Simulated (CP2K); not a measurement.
**C4H10S (1-butanethiol): HF/STO-3G**

Aim: the vertical ionisation energy of C4H10S (1-butanethiol) at HF/STO-3G, from 2 runs. 

Program for the calculation: CP2K 2026.2.

1 further run of the same task is left out (it didn't finish).

**1. The system as given**

C4H10S has 15 atoms, charge 0, and is taken as a singlet. As SMILES, `CCCCS`. Geometry: relaxed at PBE0-D4/def2-TZVP. This is one conformer, not always the lowest.

Bond lengths: C1–C2 1.519 Å, C2–C3 1.521 Å, C3–C4 1.516 Å, C4–S5 1.811 Å, C1–H6 1.093 Å, C1–H7 1.092 Å, C1–H8 1.093 Å, C2–H9 1.096 Å, C2–H10 1.096 Å, C3–H11 1.096 Å, C3–H12 1.095 Å, C4–H13 1.094 Å, C4–H14 1.093 Å, S5–H15 1.343 Å. Some angles: C1–C2–C3 112.7°, C2–C3–C4 112.6°, C3–C4–S5 114.4°, C1–C2–H9 109.7°, C1–C2–H10 109.7°, C3–C2–H9 109.4°, C3–C2–H10 109.2°, C2–C1–H6 111.1°, C2–C1–H7 111.5°, C2–C1–H8 111.1°.

**2. The energy at HF/STO-3G**

mol.inp

```
&GLOBAL
   PROJECT_NAME mol
   RUN_TYPE ENERGY
   PRINT_LEVEL MEDIUM
&END GLOBAL
&FORCE_EVAL
   METHOD QUICKSTEP
   &DFT
      BASIS_SET_FILE_NAME ./sto_3g.basis
      POTENTIAL_FILE_NAME POTENTIAL
      &QS
         METHOD GAPW
         EPS_DEFAULT 1.0E-10
      &END QS
      &MGRID
         CUTOFF 280
         REL_CUTOFF 50
         NGRIDS 4
      &END MGRID
      &POISSON
         PERIODIC NONE
         POISSON_SOLVER MULTIPOLE
      &END POISSON
      ! self-consistent field
      &SCF
         SCF_GUESS ATOMIC
         EPS_SCF 1.0E-07
         MAX_SCF 80
         ADDED_MOS 3
         &DIAGONALIZATION
            ALGORITHM STANDARD
         &END DIAGONALIZATION
         &MIXING
            METHOD DIRECT_P_MIXING
            ALPHA 0.4
         &END MIXING
      &END SCF
      ! exchange and correlation
      &XC
         &XC_FUNCTIONAL NONE
         &END XC_FUNCTIONAL
         ! exact exchange
         &HF
            FRACTION 1
            &SCREENING
               EPS_SCHWARZ 1.0E-10
            &END SCREENING
            &MEMORY
               MAX_MEMORY 1050
            &END MEMORY
         &END HF
      &END XC
      ! extra output
      &PRINT
         &MOMENTS
            PERIODIC F
            REFERENCE COM
            MAX_MOMENT 1
         &END MOMENTS
         &MO ON
            ENERGIES T
            OCCUPATION_NUMBERS T
            NDIGITS 6
            &EACH
               QS_SCF 0
            &END EACH
            ADD_LAST NUMERIC
         &END MO
         &LOWDIN ON
         &END LOWDIN
         &HIRSHFELD OFF
         &END HIRSHFELD
         &MO_MOLDEN ON
            NDIGITS 8
         &END MO_MOLDEN
      &END PRINT
   &END DFT
   ! atoms, cell and kinds
   &SUBSYS
      &CELL
         ABC 13.1 8.9 9.7
         PERIODIC NONE
      &END CELL
      &COORD
         C      4.321550     4.430150     4.951550
         C      5.648950     4.411150     4.213550
         C      6.843250     4.488350     5.152650
         C      8.166650     4.460350     4.413850
         S      9.622250     4.622550     5.479350
         H      4.241850     3.584750     5.640350
         H      3.477750     4.376350     4.260250
         H      4.211850     5.345150     5.540050
         H      5.721250     3.500250     3.608050
         H      5.690150     5.248550     3.507450
         H      6.806550     3.651150     5.859550
         H      6.788550     5.399750     5.756750
         H      8.239550     5.308150     3.726650
         H      8.262250     3.554950     3.809950
         H      9.421250     3.502650     6.192550
      &END COORD
      &KIND C
         BASIS_SET STO-3G
         POTENTIAL ALL
         LEBEDEV_GRID 194
         RADIAL_GRID 100
      &END KIND
      &KIND S
         BASIS_SET STO-3G
         POTENTIAL ALL
         LEBEDEV_GRID 194
         RADIAL_GRID 100
      &END KIND
      &KIND H
         BASIS_SET STO-3G
         POTENTIAL ALL
         LEBEDEV_GRID 194
         RADIAL_GRID 100
      &END KIND
   &END SUBSYS
&END FORCE_EVAL
```

On the command line:

```console
$ OMP_NUM_THREADS=1 cp2k.psmp mol.inp > mol.out
```

Output, shortened:

```text
CP2K| version string:                                       CP2K version 2026.2
[...]
 GLOBAL| Method name                                                        CP2K
[...]
 GLOBAL| Run type                                                         ENERGY
[...]
 DFT| Spin restricted Kohn-Sham (RKS) calculation                            RKS
 DFT| Multiplicity                                                             1
[...]
 DFT| Charge                                                                   0
[...]
 QS| Method:                                                                GAPW
[...]
 QS| Density cutoff [a.u.]:                                                140.0
[...]
 QS| Relative density cutoff [a.u.]:                                        25.0
[...]
                             - Atoms:                                         15
[...]
                             - Spherical basis functions:                     39
[...]
 Number of electrons:                                                         50
[...]
     1 P_Mix/Diag. 0.40E+00    1.2     1.14764487      -547.4802264585 -5.47E+02
[...]
    15 DIIS/Diag.  0.14E-06    0.3     0.00000006      -548.6367281310 -2.27E-13
  *** SCF run converged in    15 steps ***
[...]
  Overlap energy of the core charge distribution:               0.00000761599088
  Self energy of the core charge distribution:               -302.49921819373878
  Core Hamiltonian energy:                                   -244.89916407827110
  Hartree energy:                                              94.96216584828734
  Exchange-correlation energy:                                  0.00000000000000
  Hartree-Fock Exchange energy:                               -49.60936833519307
[...]
                     Mulliken Population Analysis
 #  Atom  Element  Kind  Atomic population                           Net charge
       1     C        1          6.172514                             -0.172514
       2     C        1          6.092610                             -0.092610
       3     C        1          6.097735                             -0.097735
       4     C        1          6.184873                             -0.184873
       5     S        2         15.896692                              0.103308
       6     H        3          0.944994                              0.055006
       7     H        3          0.942291                              0.057709
       8     H        3          0.944346                              0.055654
       9     H        3          0.948913                              0.051087
      10     H        3          0.948382                              0.051618
      11     H        3          0.951405                              0.048595
      12     H        3          0.944731                              0.055269
[...]
  Dipole moment [Debye]
    X= -0.8371657E+00 Y= -0.5965991E+00 Z= -0.1544521E+00  Total=      1.0395347
 ENERGY| Total FORCE_EVAL ( QS ) energy [hartree]           -548.636728130950132
[...]
```

It took 6.6 s on 1 thread of Arm Neoverse V1, shared host; peak memory 0.55 GiB.

**3. The doublet cation, same level**

job.inp

```
&FORCE_EVAL
 METHOD QS
 &DFT
  BASIS_SET_FILE_NAME ./sto_3g.basis
  POTENTIAL_FILE_NAME POTENTIAL
  CHARGE 1
  MULTIPLICITY 2
  SPIN_POLARIZED T
  &QS
   METHOD GAPW
   EPS_DEFAULT 1.0E-10
  &END QS
  &MGRID
   CUTOFF 280
   REL_CUTOFF 50
   NGRIDS 4
  &END MGRID
  &POISSON
   PERIODIC NONE
   POISSON_SOLVER MULTIPOLE
  &END POISSON
  &SCF
   SCF_GUESS ATOMIC
   EPS_SCF 1.0E-06
   MAX_SCF 30
   &OT ON
    MINIMIZER DIIS
    PRECONDITIONER FULL_SINGLE_INVERSE
   &END OT
   &OUTER_SCF
    EPS_SCF 1.0E-06
    MAX_SCF 10
   &END OUTER_SCF
  &END SCF
  # functional
  &XC
   &XC_FUNCTIONAL NONE
   &END XC_FUNCTIONAL
   &HF
    FRACTION 1
    &SCREENING
     EPS_SCHWARZ 1.0E-10
     SCREEN_ON_INITIAL_P F
    &END SCREENING
    &INTERACTION_POTENTIAL
     POTENTIAL_TYPE COULOMB
    &END INTERACTION_POTENTIAL
    &MEMORY
     MAX_MEMORY 1050
    &END MEMORY
   &END HF
  &END XC
  # extra output
  &PRINT
   &MOMENTS
    PERIODIC F
    REFERENCE COM
    MAX_MOMENT 1
   &END MOMENTS
   &MO_CUBES
    NLUMO 1
    NHOMO -1
    WRITE_CUBE F
   &END MO_CUBES
   &LOWDIN ON
   &END LOWDIN
   &HIRSHFELD OFF
   &END HIRSHFELD
  &END PRINT
 &END DFT
 &SUBSYS
  &CELL
   ABC [angstrom] 13.1 8.9 9.7
   PERIODIC NONE
  &END CELL
  &COORD
   UNIT bohr
   C     -4.1148786     0.0651956     0.2759000
   C     -1.6064562     0.0292908    -1.1187179
   C      0.6504437     0.1751776     0.6559239
   C      3.1513073     0.1222653    -0.7402057
   S      5.9019926     0.4287789     1.2732975
   H     -4.2654898    -1.5323789     1.5775434
   H     -5.7094295    -0.0364717    -1.0304677
   H     -4.3221816     1.7942950     1.3880038
   H     -1.4698290    -1.6920608    -2.2629470
   H     -1.5285995     1.6117474    -2.4530535
   H      0.5810908    -1.4069011     1.9917713
   H      0.5470757     1.8974740     1.7975075
   H      3.2890683     1.7243751    -2.0388255
   H      3.3319651    -1.5886928    -1.8814113
   H      5.5221577    -1.6875254     2.6210501
  &END COORD
  &TOPOLOGY
   &CENTER_COORDINATES
   &END CENTER_COORDINATES
  &END TOPOLOGY
  &KIND C
   BASIS_SET STO-3G
   POTENTIAL ALL
   LEBEDEV_GRID 194
   RADIAL_GRID 100
  &END KIND
  &KIND S
   BASIS_SET STO-3G
   POTENTIAL ALL
   LEBEDEV_GRID 194
   RADIAL_GRID 100
  &END KIND
  &KIND H
   BASIS_SET STO-3G
   POTENTIAL ALL
   LEBEDEV_GRID 194
   RADIAL_GRID 100
  &END KIND
 &END SUBSYS
&END FORCE_EVAL

&GLOBAL
 PROJECT job
 RUN_TYPE ENERGY
 PRINT_LEVEL MEDIUM
&END GLOBAL
```

On the command line:

```console
$ OMP_NUM_THREADS=1 cp2k.psmp job.inp > job.out
```

Output, shortened:

```text
CP2K| version string:                                       CP2K version 2026.2
[...]
 GLOBAL| Method name                                                        CP2K
[...]
 GLOBAL| Run type                                                         ENERGY
[...]
 DFT| Spin unrestricted (spin-polarized) Kohn-Sham calculation               UKS
 DFT| Multiplicity                                                             2
[...]
 DFT| Charge                                                                   1
[...]
 QS| Method:                                                                GAPW
[...]
 QS| Density cutoff [a.u.]:                                                140.0
[...]
 QS| Relative density cutoff [a.u.]:                                        25.0
[...]
                             - Atoms:                                         15
[...]
                             - Spherical basis functions:                     39
[...]
 Number of electrons:                                                         25
[...]
     1 OT DIIS     0.80E-01    1.3     0.65937512      -510.7388004144 -5.11E+02
[...]
     5 OT DIIS     0.80E-01    0.5     0.00000043      -548.4246617578 -5.01E-11
  *** SCF run converged in     5 steps ***
[...]
  Overlap energy of the core charge distribution:               0.00000761599085
  Self energy of the core charge distribution:               -302.49921819373878
  Core Hamiltonian energy:                                   -245.79801777907591
  Hartree energy:                                              95.88181435685668
  Exchange-correlation energy:                                  0.00000000000000
  Hartree-Fock Exchange energy:                               -49.14502049291325
[...]
  Dipole moment [Debye]
    X=  0.6381000E+01 Y= -0.9735897E+00 Z=  0.1259405E+01  Total=      6.5765596
[...]
 HOMO - LUMO gap [eV] :   11.230833
 ENERGY| Total FORCE_EVAL ( QS ) energy [hartree]           -548.424661757803278
[...]
```

Run time: 2.1 min. Hardware: 1 thread of Arm Neoverse V1, shared host; peak memory 0.57 GiB.

**4. What came out**

Level: HF/STO-3G.

```
                                          quantity          value
                      singlet C4H10S: total energy  -548.63673 Eh
                     singlet C4H10S: dipole moment         1.04 D
                       singlet C4H10S: HOMO energy       -6.97 eV
                       singlet C4H10S: LUMO energy       12.27 eV
                     singlet C4H10S: HOMO–LUMO gap       19.24 eV
                      doublet cation: total energy  -548.42466 Eh
doublet cation: HOMO energy (highest over α and β)      -15.77 eV
 doublet cation: LUMO energy (lowest over α and β)       -4.54 eV
                              doublet cation: ⟨S²⟩          0.759
vertical ionisation energy (to the doublet cation)       5.771 eV
```

The vertical ionisation energy comes to 5.77 eV (557 kJ/mol). The negative HOMO energy of the first species, 6.97 eV, lies 1.20 eV above that difference. In a minimal basis such a difference can be off by several eV, whatever the method.
